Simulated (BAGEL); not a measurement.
# B3LYP/6-31G(d) (density fitting with qzvpp-jkfit, spherical functions) run of C2H4F2O (SMILES COC(F)F)

Aim: the energy change on altering one bond length of C2H4F2O at B3LYP/6-31G* (density fitting with qzvpp-jkfit, spherical functions), from 2 runs. 

The results are computed with BAGEL 1.2.2.

### Step 1. The structure to begin with

The species is C2H4F2O (9 atoms), meant as a singlet with charge 0. SMILES: `COC(F)F`. The coordinates come from a PBE0-D4/def2-TZVP relaxation. This is one conformer, not always the lowest.

Bond lengths: C1–O2 1.417 Å, O2–C3 1.349 Å, C3–F4 1.360 Å, C3–F5 1.336 Å, C1–H6 1.096 Å, C1–H7 1.088 Å, C1–H8 1.093 Å, C3–H9 1.099 Å. Some angles: C1–O2–C3 113.9°, O2–C3–F4 111.2°, O2–C3–F5 107.6°, F4–C3–F5 107.4°, O2–C1–H6 110.9°, O2–C1–H7 106.4°, O2–C1–H8 111.2°, O2–C3–H9 113.6°, F4–C3–H9 107.3°, F5–C3–H9 109.7°.

### Step 2. A single-point energy at B3LYP/6-31G(d) (density fitting with qzvpp-jkfit, spherical functions)

Contents of job.json:

```json
{ "bagel": [

{
  "title": "molecule",
  "basis": "6-31gs.json",
  "df_basis": "qzvpp-jkfit",
  "angstrom": true,
  "geometry": [
    { "atom": "C", "xyz": [      -0.560000,      -0.363900,      -0.987900 ] },
    { "atom": "O", "xyz": [       0.678700,       0.036200,      -0.429000 ] },
    { "atom": "C", "xyz": [       0.604600,       0.382100,       0.873300 ] },
    { "atom": "F", "xyz": [       0.382200,      -0.706300,       1.658700 ] },
    { "atom": "F", "xyz": [       1.789300,       0.891600,       1.222900 ] },
    { "atom": "H", "xyz": [      -1.321600,       0.411900,      -0.848400 ] },
    { "atom": "H", "xyz": [      -0.385900,      -0.506900,      -2.051900 ] },
    { "atom": "H", "xyz": [      -0.908700,      -1.300000,      -0.545200 ] },
    { "atom": "H", "xyz": [      -0.190200,       1.108900,       1.090500 ] }
  ]
},

{ "title": "ks", "xc_func": "b3lyp" },

{ "title": "print", "file": "orbitals.molden", "orbitals": true }

]}
```

The basis set 6-31G* is read from a file made from the Basis Set Exchange's data (not shown).

Started as:

```
BAGEL_NUM_THREADS=1 BAGEL job.json > job.out
```

Output:

```text
* using 1 threads per process

  ===============================================================
  ===============================================================

  *** Geometry ***

  { "atom" : "C", "xyz" : [     -1.058247,     -0.687671,     -1.866860 ] },
  { "atom" : "O", "xyz" : [      1.282557,      0.068408,     -0.810693 ] },
  { "atom" : "C", "xyz" : [      1.142528,      0.722064,      1.650298 ] },
  { "atom" : "F", "xyz" : [      0.722253,     -1.334714,      3.134489 ] },
  { "atom" : "F", "xyz" : [      3.381287,      1.684880,      2.310946 ] },
  { "atom" : "H", "xyz" : [     -2.497462,      0.778378,     -1.603244 ] },
  { "atom" : "H", "xyz" : [     -0.729245,     -0.957902,     -3.877529 ] },
  { "atom" : "H", "xyz" : [     -1.717194,     -2.456644,     -1.030279 ] },
  { "atom" : "H", "xyz" : [     -0.359426,      2.095517,      2.060746 ] },

  Number of auxiliary basis functions:      453

  Since a DF basis is specified, we compute 2- and 3-index integrals:
    o Being stored without compression. Storage requirement is 0.022 GB

  Number of basis functions:       78
  Number of electrons      :       42

    * METHOD: MOLECULE                             0.17

  *** Kohn-Sham DFT ***

    * Removing 17194 points whose weight is below 1.00e-10
    * Grid points: 116960

  === Nuclear Repulsion ===
   198.9479422705

       - DIIS with orbital gradients will be used.

  === KS iteration (b3lyp / 6-31gs.json) ===
      0       -311.21079827          0.14472594           0.32
      1       -198.46660797          0.22054592           0.30
      2       -240.63850619          0.22251969           0.30
      3       -332.50950706          0.11937815           0.30
      4       -348.38081094          0.10339843           0.29
      5       -353.06141700          0.03231521           0.30
      6       -353.23276254          0.02503963           0.31
      7       -353.36378639          0.01785475           0.31
      8       -353.45964384          0.01092109           0.32
      9       -353.50392726          0.00312155           0.30
     10       -353.50741895          0.00118306           0.31
     11       -353.50781983          0.00061299           0.31
     12       -353.50791658          0.00025472           0.30
     13       -353.50794334          0.00003192           0.31
     14       -353.50794326          0.00003383           0.29
     15       -353.50794374          0.00000643           0.30
     16       -353.50794375          0.00000152           0.29
     17       -353.50794375          0.00000060           0.29
     18       -353.50794375          0.00000037           0.30
     19       -353.50794375          0.00000015           0.29
     20       -353.50794375          0.00000005           0.29
     21       -353.50794375          0.00000003           0.29
     22       -353.50794375          0.00000001           0.30
     23       -353.50794375          0.00000000           0.30
    * SCF iteration converged.

    * Permanent dipole moment:
           (    0.929574,    -0.123195,     0.455860) a.u.

    * METHOD: KS                                   7.73

    * METHOD: PRINT                                0.01

  ===============================================================
```

Run time: 8.1 s. Hardware: 1 thread of Arm Neoverse V2, shared host; peak memory 0.43 GiB.

### Step 3. The distorted shape at the same level

Contents of job.json:

```json
{ "bagel" : [

{
  "title" : "molecule",
  "basis" : "6-31gs.json",
  "df_basis" : "qzvpp-jkfit",
  "angstrom" : true,
  "geometry" : [
    { "atom" : "C", "xyz" : [   -0.448805,    0.180274,   -1.380581 ] },
    { "atom" : "O", "xyz" : [    0.789895,    0.580374,   -0.821681 ] },
    { "atom" : "C", "xyz" : [    0.715795,    0.926274,    0.480619 ] },
    { "atom" : "F", "xyz" : [    0.382200,   -0.706300,    1.658700 ] },
    { "atom" : "F", "xyz" : [    1.900495,    1.435774,    0.830219 ] },
    { "atom" : "H", "xyz" : [   -1.210405,    0.956074,   -1.241081 ] },
    { "atom" : "H", "xyz" : [   -0.274705,    0.037274,   -2.444581 ] },
    { "atom" : "H", "xyz" : [   -0.797505,   -0.755826,   -0.937881 ] },
    { "atom" : "H", "xyz" : [   -0.079005,    1.653074,    0.697819 ] }
  ]
},
{ "title" : "ks", "xc_func" : "b3lyp" },
{ "title" : "print", "file" : "orbitals.molden", "orbitals" : true }

]}
```

The basis set 6-31G* is read from a file made from the Basis Set Exchange's data (not shown).

Started as:

```
BAGEL_NUM_THREADS=1 BAGEL job.json > job.out
```

Output:

```text
* using 1 threads per process

  ===============================================================
  ===============================================================

  *** Geometry ***

  { "atom" : "C", "xyz" : [     -0.848119,      0.340668,     -2.608920 ] },
  { "atom" : "O", "xyz" : [      1.492685,      1.096748,     -1.552752 ] },
  { "atom" : "C", "xyz" : [      1.352657,      1.750404,      0.908238 ] },
  { "atom" : "F", "xyz" : [      0.722253,     -1.334714,      3.134489 ] },
  { "atom" : "F", "xyz" : [      3.591415,      2.713220,      1.568887 ] },
  { "atom" : "H", "xyz" : [     -2.287334,      1.806718,     -2.345303 ] },
  { "atom" : "H", "xyz" : [     -0.519117,      0.070438,     -4.619589 ] },
  { "atom" : "H", "xyz" : [     -1.507066,     -1.428304,     -1.772338 ] },
  { "atom" : "H", "xyz" : [     -0.149298,      3.123857,      1.318687 ] },

  Number of auxiliary basis functions:      453

  Since a DF basis is specified, we compute 2- and 3-index integrals:
    o Being stored without compression. Storage requirement is 0.022 GB

  Number of basis functions:       78
  Number of electrons      :       42

    * METHOD: MOLECULE                             0.18

  *** Kohn-Sham DFT ***

    * Removing 16237 points whose weight is below 1.00e-10
    * Grid points: 117917

  === Nuclear Repulsion ===
   181.8557783687

       - DIIS with orbital gradients will be used.

  === KS iteration (b3lyp / 6-31gs.json) ===
      0       -312.79323881          0.14101569           0.31
      1       -203.79276938          0.21600830           0.28
      2       -240.55911650          0.22209288           0.28
      3       -333.34568968          0.11447092           0.32
      4       -349.02557705          0.09553749           0.30
      5       -343.99510489          0.10285230           0.31
      6       -352.66931241          0.03540880           0.37
      7       -353.05672248          0.02654408           0.30
      8       -353.33986385          0.01272590           0.29
      9       -353.36778119          0.01043218           0.29
     10       -353.41388091          0.00238661           0.29
     11       -353.41540002          0.00136902           0.31
     12       -353.41619350          0.00019028           0.30
     13       -353.41619957          0.00014534           0.30
     14       -353.41620631          0.00005007           0.29
     15       -353.41620741          0.00002172           0.34
     16       -353.41620757          0.00001070           0.31
     17       -353.41620762          0.00000301           0.29
     18       -353.41620762          0.00000336           0.29
     19       -353.41620762          0.00000050           0.29
     20       -353.41620762          0.00000029           0.29
     21       -353.41620762          0.00000010           0.31
     22       -353.41620762          0.00000003           0.31
     23       -353.41620762          0.00000003           0.31
     24       -353.41620762          0.00000001           0.31
     25       -353.41620762          0.00000000           0.29
    * SCF iteration converged.

    * Permanent dipole moment:
           (    0.816064,    -0.950301,     1.308376) a.u.

    * METHOD: KS                                   8.42

    * METHOD: PRINT                                0.01

  ===============================================================
```

Run time: 9 s. Hardware: 1 thread of Arm Neoverse V2, shared host; peak memory 0.43 GiB.

### Step 4. Results

At B3LYP/6-31G* (density fitting with qzvpp-jkfit, spherical functions):

| quantity | value |
| --- | --- |
| first shape: total energy | -353.50794 Eh |
| first shape: dipole moment | 2.65 D |
| first shape: HOMO energy | -8.29 eV |
| first shape: LUMO energy | 2.56 eV |
| first shape: HOMO–LUMO gap | 10.85 eV |
| distorted shape: total energy | -353.41621 Eh |
| distorted shape: dipole moment | 4.60 D |
| distorted shape: HOMO energy | -7.83 eV |
| distorted shape: LUMO energy | -2.11 eV |
| distorted shape: HOMO–LUMO gap | 5.72 eV |
| energy change with the C3–F4 bond stretched from 1.360 to 2.041 Å | 2.496 eV |

**Reading.** With the C3–F4 bond stretched from 1.360 to 2.041 Å the energy rises by 2.50 eV (58 kcal/mol). The first shape isn't relaxed at this level, so the change isn't measured from a minimum.
